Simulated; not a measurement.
Molecular dynamics of CH₅O₂, charge +1

Input file:

```yaml
crystal:
  periodic: [false, false, false]
  atoms:
    - { symbol: O, position_ang: [-1.201542, 0.686714, -0.016023] }
    - { symbol: C, position_ang: [0.355404, 0.325256, -0.293614] }
    - { symbol: O, position_ang: [0.551955, -0.807599, 0.694909] }
    - { symbol: H, position_ang: [-1.652478, 0.836121, -0.886165] }
    - { symbol: H, position_ang: [0.370514, -0.160068, -1.290494] }
    - { symbol: H, position_ang: [-0.377187, 1.441984, 0.123498] }
    - { symbol: H, position_ang: [1.287453, -0.590566, 1.317556] }
    - { symbol: H, position_ang: [0.665882, -1.731843, 0.350335] }
total_charge: 1
basis:
  gaussian: { orbitals: cc-pVDZ }
hamiltonian:
  xc: pbe
md:
  timestep: 0.5
  n_steps: 200
  ensemble: nve
  temperature: 300.0
  initial_velocities: maxwell_boltzmann
  seed: 10434
```

Run as:

```bash
$ dft run input.yaml --threads 1 --pin off --max-ram 2048MiB --backend cpu --events-out ev --progress --plain --runs-dir out
```

It starts at the highest image of a converged band. Of that band: Neighbouring images differ by up to 1.7 eV, so the band resolves the path poorly. A vibrational analysis at the climbing image gives one clearly imaginary mode, 1356i cm⁻¹: a first-order saddle point.

Output, in part (one step line in 3, the closing report, with atoms numbered from 0):

```
md step     0: t =     0.00 fs  T =   300.0 K  F+E_penalty+E_count = -5195.02602868 eV  E_kin = 0.232668 eV  conserved = -5194.79336068 eV  (26 SCF iters)
md step     3: t =     1.50 fs  T =   241.5 K  F+E_penalty+E_count = -5194.97980209 eV  E_kin = 0.187306 eV  conserved = -5194.79249610 eV  (30 SCF iters)
md step     6: t =     3.00 fs  T =   184.5 K  F+E_penalty+E_count = -5194.93517606 eV  E_kin = 0.143086 eV  conserved = -5194.79209007 eV  (30 SCF iters)
md step     9: t =     4.50 fs  T =   193.7 K  F+E_penalty+E_count = -5194.94300633 eV  E_kin = 0.150236 eV  conserved = -5194.79277077 eV  (29 SCF iters)
md step    12: t =     6.00 fs  T =   182.2 K  F+E_penalty+E_count = -5194.93380598 eV  E_kin = 0.141340 eV  conserved = -5194.79246632 eV  (30 SCF iters)
md step    15: t =     7.50 fs  T =   195.2 K  F+E_penalty+E_count = -5194.94319541 eV  E_kin = 0.151398 eV  conserved = -5194.79179756 eV  (31 SCF iters)
md step    18: t =     9.00 fs  T =   324.8 K  F+E_penalty+E_count = -5195.04399694 eV  E_kin = 0.251897 eV  conserved = -5194.79209958 eV  (30 SCF iters)
md step    21: t =    10.50 fs  T =   563.9 K  F+E_penalty+E_count = -5195.22840652 eV  E_kin = 0.437347 eV  conserved = -5194.79105969 eV  (30 SCF iters)
md step    24: t =    12.00 fs  T =  1083.5 K  F+E_penalty+E_count = -5195.63052246 eV  E_kin = 0.840287 eV  conserved = -5194.79023543 eV  (30 SCF iters)
md step    27: t =    13.50 fs  T =  2023.7 K  F+E_penalty+E_count = -5196.36148623 eV  E_kin = 1.569505 eV  conserved = -5194.79198122 eV  (29 SCF iters)
md step    30: t =    15.00 fs  T =  3162.9 K  F+E_penalty+E_count = -5197.24838736 eV  E_kin = 2.453052 eV  conserved = -5194.79533552 eV  (27 SCF iters)
md step    33: t =    16.50 fs  T =  3960.1 K  F+E_penalty+E_count = -5197.87242714 eV  E_kin = 3.071313 eV  conserved = -5194.80111375 eV  (28 SCF iters)
md step    36: t =    18.00 fs  T =  3782.1 K  F+E_penalty+E_count = -5197.73268123 eV  E_kin = 2.933246 eV  conserved = -5194.79943516 eV  (29 SCF iters)
md step    39: t =    19.50 fs  T =  2869.6 K  F+E_penalty+E_count = -5197.02054820 eV  E_kin = 2.225512 eV  conserved = -5194.79503598 eV  (29 SCF iters)
md step    42: t =    21.00 fs  T =  1887.7 K  F+E_penalty+E_count = -5196.25664047 eV  E_kin = 1.464014 eV  conserved = -5194.79262621 eV  (29 SCF iters)
md step    45: t =    22.50 fs  T =  1235.5 K  F+E_penalty+E_count = -5195.75058799 eV  E_kin = 0.958175 eV  conserved = -5194.79241265 eV  (29 SCF iters)
md step    48: t =    24.00 fs  T =  1034.2 K  F+E_penalty+E_count = -5195.59253856 eV  E_kin = 0.802102 eV  conserved = -5194.79043617 eV  (29 SCF iters)
md step    51: t =    25.50 fs  T =  1596.4 K  F+E_penalty+E_count = -5196.02909753 eV  E_kin = 1.238081 eV  conserved = -5194.79101627 eV  (29 SCF iters)
md step    54: t =    27.00 fs  T =  2680.7 K  F+E_penalty+E_count = -5196.88527195 eV  E_kin = 2.079046 eV  conserved = -5194.80622610 eV  (29 SCF iters)
md step    57: t =    28.50 fs  T =  2342.1 K  F+E_penalty+E_count = -5196.61277452 eV  E_kin = 1.816425 eV  conserved = -5194.79634944 eV  (28 SCF iters)
md step    60: t =    30.00 fs  T =  2918.7 K  F+E_penalty+E_count = -5197.06907789 eV  E_kin = 2.263662 eV  conserved = -5194.80541581 eV  (29 SCF iters)
md step    63: t =    31.50 fs  T =  3637.1 K  F+E_penalty+E_count = -5197.62711998 eV  E_kin = 2.820824 eV  conserved = -5194.80629605 eV  (29 SCF iters)
md step    66: t =    33.00 fs  T =  2667.6 K  F+E_penalty+E_count = -5196.86386165 eV  E_kin = 2.068862 eV  conserved = -5194.79500007 eV  (29 SCF iters)
md step    69: t =    34.50 fs  T =  1657.6 K  F+E_penalty+E_count = -5196.07631160 eV  E_kin = 1.285547 eV  conserved = -5194.79076502 eV  (29 SCF iters)
md step    72: t =    36.00 fs  T =  1379.1 K  F+E_penalty+E_count = -5195.86013304 eV  E_kin = 1.069538 eV  conserved = -5194.79059510 eV  (29 SCF iters)
md step    75: t =    37.50 fs  T =  1800.9 K  F+E_penalty+E_count = -5196.19172312 eV  E_kin = 1.396683 eV  conserved = -5194.79504042 eV  (29 SCF iters)
md step    78: t =    39.00 fs  T =  2339.9 K  F+E_penalty+E_count = -5196.60726953 eV  E_kin = 1.814699 eV  conserved = -5194.79257022 eV  (29 SCF iters)
md step    81: t =    40.50 fs  T =  3188.8 K  F+E_penalty+E_count = -5197.27154541 eV  E_kin = 2.473085 eV  conserved = -5194.79846056 eV  (30 SCF iters)
md step    84: t =    42.00 fs  T =  3208.6 K  F+E_penalty+E_count = -5197.31351258 eV  E_kin = 2.488454 eV  conserved = -5194.82505833 eV  (29 SCF iters)
md step    87: t =    43.50 fs  T =  1638.4 K  F+E_penalty+E_count = -5196.03570545 eV  E_kin = 1.270679 eV  conserved = -5194.76502618 eV  (29 SCF iters)
md step    90: t =    45.00 fs  T =  3378.0 K  F+E_penalty+E_count = -5197.44467997 eV  E_kin = 2.619835 eV  conserved = -5194.82484525 eV  (29 SCF iters)
md step    93: t =    46.50 fs  T =  2467.6 K  F+E_penalty+E_count = -5196.70841970 eV  E_kin = 1.913737 eV  conserved = -5194.79468315 eV  (27 SCF iters)
md step    96: t =    48.00 fs  T =  1499.7 K  F+E_penalty+E_count = -5195.95354803 eV  E_kin = 1.163111 eV  conserved = -5194.79043703 eV  (29 SCF iters)
md step    99: t =    49.50 fs  T =  1384.3 K  F+E_penalty+E_count = -5195.86927960 eV  E_kin = 1.073600 eV  conserved = -5194.79567942 eV  (29 SCF iters)
md step   102: t =    51.00 fs  T =  1335.2 K  F+E_penalty+E_count = -5195.82741405 eV  E_kin = 1.035564 eV  conserved = -5194.79184959 eV  (29 SCF iters)
md step   105: t =    52.50 fs  T =  1794.8 K  F+E_penalty+E_count = -5196.18212419 eV  E_kin = 1.391978 eV  conserved = -5194.79014626 eV  (29 SCF iters)
md step   108: t =    54.00 fs  T =  3033.7 K  F+E_penalty+E_count = -5197.14775746 eV  E_kin = 2.352779 eV  conserved = -5194.79497867 eV  (29 SCF iters)
md step   111: t =    55.50 fs  T =  4011.6 K  F+E_penalty+E_count = -5197.93461218 eV  E_kin = 3.111213 eV  conserved = -5194.82339898 eV  (28 SCF iters)
md step   114: t =    57.00 fs  T =  2172.7 K  F+E_penalty+E_count = -5196.45689332 eV  E_kin = 1.685053 eV  conserved = -5194.77184079 eV  (28 SCF iters)
md step   117: t =    58.50 fs  T =  2923.6 K  F+E_penalty+E_count = -5197.09107770 eV  E_kin = 2.267405 eV  conserved = -5194.82367238 eV  (29 SCF iters)
md step   120: t =    60.00 fs  T =  2644.7 K  F+E_penalty+E_count = -5196.84860222 eV  E_kin = 2.051138 eV  conserved = -5194.79746374 eV  (30 SCF iters)
md step   123: t =    61.50 fs  T =  1878.6 K  F+E_penalty+E_count = -5196.25254664 eV  E_kin = 1.456948 eV  conserved = -5194.79559856 eV  (30 SCF iters)
md step   126: t =    63.00 fs  T =  1183.2 K  F+E_penalty+E_count = -5195.70885724 eV  E_kin = 0.917672 eV  conserved = -5194.79118510 eV  (32 SCF iters)
md step   129: t =    64.50 fs  T =  1112.0 K  F+E_penalty+E_count = -5195.65260123 eV  E_kin = 0.862419 eV  conserved = -5194.79018187 eV  (32 SCF iters)
md step   132: t =    66.00 fs  T =  1888.1 K  F+E_penalty+E_count = -5196.25462666 eV  E_kin = 1.464305 eV  conserved = -5194.79032129 eV  (32 SCF iters)
md step   135: t =    67.50 fs  T =  3354.7 K  F+E_penalty+E_count = -5197.40402576 eV  E_kin = 2.601738 eV  conserved = -5194.80228731 eV  (29 SCF iters)
md step   138: t =    69.00 fs  T =  3460.6 K  F+E_penalty+E_count = -5197.50725970 eV  E_kin = 2.683881 eV  conserved = -5194.82337907 eV  (29 SCF iters)
md step   141: t =    70.50 fs  T =  2237.0 K  F+E_penalty+E_count = -5196.52416730 eV  E_kin = 1.734966 eV  conserved = -5194.78920158 eV  (29 SCF iters)
md step   144: t =    72.00 fs  T =  2954.2 K  F+E_penalty+E_count = -5197.09793397 eV  E_kin = 2.291195 eV  conserved = -5194.80673876 eV  (29 SCF iters)
md step   147: t =    73.50 fs  T =  2590.6 K  F+E_penalty+E_count = -5196.80827470 eV  E_kin = 2.009140 eV  conserved = -5194.79913427 eV  (29 SCF iters)
md step   150: t =    75.00 fs  T =  1848.3 K  F+E_penalty+E_count = -5196.22612167 eV  E_kin = 1.433489 eV  conserved = -5194.79263292 eV  (28 SCF iters)
md step   153: t =    76.50 fs  T =  1505.5 K  F+E_penalty+E_count = -5195.95874644 eV  E_kin = 1.167639 eV  conserved = -5194.79110707 eV  (31 SCF iters)
md step   156: t =    78.00 fs  T =  1851.9 K  F+E_penalty+E_count = -5196.22785698 eV  E_kin = 1.436259 eV  conserved = -5194.79159784 eV  (30 SCF iters)
md step   159: t =    79.50 fs  T =  2764.7 K  F+E_penalty+E_count = -5196.93933585 eV  E_kin = 2.144161 eV  conserved = -5194.79517480 eV  (29 SCF iters)
md step   162: t =    81.00 fs  T =  3448.3 K  F+E_penalty+E_count = -5197.48789066 eV  E_kin = 2.674359 eV  conserved = -5194.81353138 eV  (29 SCF iters)
md step   165: t =    82.50 fs  T =  1902.2 K  F+E_penalty+E_count = -5196.26365024 eV  E_kin = 1.475308 eV  conserved = -5194.78834177 eV  (30 SCF iters)
md step   168: t =    84.00 fs  T =  1798.4 K  F+E_penalty+E_count = -5196.20015222 eV  E_kin = 1.394767 eV  conserved = -5194.80538514 eV  (30 SCF iters)
md step   171: t =    85.50 fs  T =  2066.9 K  F+E_penalty+E_count = -5196.40360210 eV  E_kin = 1.603043 eV  conserved = -5194.80055896 eV  (31 SCF iters)
md step   174: t =    87.00 fs  T =  1456.2 K  F+E_penalty+E_count = -5195.92220585 eV  E_kin = 1.129373 eV  conserved = -5194.79283298 eV  (31 SCF iters)
md step   177: t =    88.50 fs  T =  1148.1 K  F+E_penalty+E_count = -5195.68103962 eV  E_kin = 0.890407 eV  conserved = -5194.79063301 eV  (31 SCF iters)
md step   180: t =    90.00 fs  T =  1540.8 K  F+E_penalty+E_count = -5195.98622706 eV  E_kin = 1.194988 eV  conserved = -5194.79123880 eV  (31 SCF iters)
md step   183: t =    91.50 fs  T =  2547.9 K  F+E_penalty+E_count = -5196.77040185 eV  E_kin = 1.976072 eV  conserved = -5194.79432945 eV  (31 SCF iters)
md step   186: t =    93.00 fs  T =  3619.4 K  F+E_penalty+E_count = -5197.61001851 eV  E_kin = 2.807025 eV  conserved = -5194.80299368 eV  (29 SCF iters)
md step   189: t =    94.50 fs  T =  3417.5 K  F+E_penalty+E_count = -5197.45876787 eV  E_kin = 2.650491 eV  conserved = -5194.80827653 eV  (29 SCF iters)
md step   192: t =    96.00 fs  T =  2079.6 K  F+E_penalty+E_count = -5196.39988532 eV  E_kin = 1.612836 eV  conserved = -5194.78704905 eV  (29 SCF iters)
md step   195: t =    97.50 fs  T =  1914.5 K  F+E_penalty+E_count = -5196.28341205 eV  E_kin = 1.484805 eV  conserved = -5194.79860738 eV  (29 SCF iters)
md step   198: t =    99.00 fs  T =  1769.7 K  F+E_penalty+E_count = -5196.16710663 eV  E_kin = 1.372537 eV  conserved = -5194.79456975 eV  (30 SCF iters)
md step   200: t =   100.00 fs  T =  1734.8 K  F+E_penalty+E_count = -5196.13938528 eV  E_kin = 1.345465 eV  conserved = -5194.79392064 eV  (27 SCF iters)
Total energy: -5196.13941230 eV, -190.9546013323 hartree
Atom 0 at    -1.249160     0.888552    -0.105182 Å, force    -0.581669    -1.585312     0.168656 eV/Å
Atom 1 at    -0.072862     0.575511    -0.421283 Å, force     8.039292     0.636873    -2.471244 eV/Å
Atom 2 at     0.821256    -1.166318     0.822321 Å, force    -0.985464     0.244450     0.672684 eV/Å
Atom 3 at    -1.808749     0.326916    -0.741678 Å, force    -0.394522     1.065483     0.392522 eV/Å
Atom 4 at     0.405296     0.373801    -1.469921 Å, force    -2.582711    -0.962211     0.462031 eV/Å
Atom 5 at     1.166688     0.663138    -0.066127 Å, force    -4.016086     1.199791     1.320922 eV/Å
Atom 6 at     0.420960    -0.686329     1.594383 Å, force    -0.023301    -0.445576    -0.177188 eV/Å
Atom 7 at     1.694516    -1.373842     1.212189 Å, force     0.544461    -0.153498    -0.368383 eV/Å
Dipole moment:     0.113783     0.112122    -0.181604 e Å
```

All steps were run. The conserved energy stayed within 4.4 meV per atom of its start (net change -0.07 meV per atom), so there is no drift, though single steps change it by up to 37 meV in the whole system, a sign of fast motions only just resolved. The system heated up, since it started high on the potential surface and ran downhill. A run of 0.1 ps of so small a system gives no equilibrium averages. The orbitals stay closed-shell, which can raise the energy where a bond breaks towards radicals; this wasn't checked here. Limits of this set-up: the dipole of an ion depends on the origin.

The step under study would form O1–H6 and break C2–H6. These pairs go: O1–H6 1.13 → 2.43 Å, C2–H6 1.40 → 1.29 Å. In the last frame they stand as before the step (other bonds may differ from the relaxed reactants and products). These pairs come and go: their bonding changes 14 times, last at 92 of 100 fs, so the outcome isn't settled. Also parted: C2–O3 1.52 → 2.32 Å. It ends as CH3O + H2O (total charge +1). Pairs count as bonded within 1.25 times the sum of covalent radii (0.12 Å more for H–H).

Last frame:

```xyz
8
Properties=species:S:1:pos:R:3
O -1.249 0.889 -0.105
C -0.073 0.576 -0.421
O 0.821 -1.166 0.822
H -1.809 0.327 -0.742
H 0.405 0.374 -1.470
H 1.167 0.663 -0.066
H 0.421 -0.686 1.594
H 1.694 -1.374 1.212
```

The run took 3.7 min on 1 thread of Arm Neoverse V2, with other jobs on the host, peak memory 0.24 GiB.
